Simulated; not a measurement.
H2S, triplet, at the geometry of the source list (a higher spin typed on purpose: for a closed-shell molecule this is an excited state); MP2/6-31G** run with an electronic-structure code.

Here is a job for the program.
Input:
```yaml
crystal:
  periodic: [false, false, false]
  atoms:
    - {symbol: S, position_ang: [-0.03610000, 0.61230000, -0.00000000]}
    - {symbol: H, position_ang: [-0.93710000, -0.36240000, -0.00000000]}
    - {symbol: H, position_ang: [0.97320000, -0.24990000, 0.00000000]}
basis:
  gaussian:
    orbitals: 6-31G__.json
magnetization: {spin_polarized: true, initial_magnetization: 2}
correlation: {method: mp2}
```
The basis file holds 6-31G** in the JSON format of the Basis Set Exchange.

The log (banner, timings and long lists left out):

```
Functional definition: HF
275 factors; integrals over basis functions are off by at most 7.3e-4 eV
mean field evaluation 1: about -10842.3058 eV, gradient 7.8e0 eV
mean field evaluation 2: about -10842.3435 eV, gradient 7.8e0 eV
mean field evaluation 4: about -10842.8791 eV, gradient 8.8e-1 eV
mean field evaluation 8: about -10842.8916 eV, gradient 3.6e-3 eV
mean field evaluation 16: about -10842.8906 eV, gradient 1.6e-1 eV
a density is far from that of the atoms, so the factors are made again for it
287 factors; integrals over basis functions are off by at most 6.9e-4 eV
mean field evaluation 32: about -10842.8916 eV, gradient 1.1e-3 eV
mean field -10842.89165023 eV, -398.4689185701 hartree, gradient 3.4e-6 eV, S^2 2.016320; 3 other end points of the search recorded, 0 dependent functions left out
5 core orbitals not correlated
reference -10842.89165023 eV, -398.4689185701 hartree; 5, 3 occupied and 19, 21 virtual orbitals, 287 factors
second order -3.20281432 eV of doubles, -0.00000000 eV of singles
Total energy: -10846.09446455 eV, -398.5866198253 hartree
```
